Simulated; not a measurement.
Cs2AgBiBr6 (Fm-3m, No. 225): band gap by level of theory

No measured value is used here.

```csv
level (code),value (eV),cell (Å³/atom)
LDA,0.94,33.24
PBEsol,1.17,35.43
PBE-D4,1.25,36.27
r²SCAN,1.67,35.43
HSE06,2.13,35.43
```

Computed values are for a static lattice. Spin–orbit coupling is included only where a level's name says +SOC; with heavier elements it mostly lowers gaps and can invert bands.  LDA, PBE-D4: the gap is read on the k mesh or supercell of the run alone and can be too large. Values are at the measured cell; LDA at the level's own relaxed cell; PBE-D4 at the level's own equilibrium cell, where an interatomic distance lies near a switch of the dispersion term, which can move the cell. Cutoffs and k meshes differ between the levels. The program's density-functional and Hartree–Fock values are scalar-relativistic unless marked +SOC, with PAW data made under PBE.

The program is an electronic-structure code.
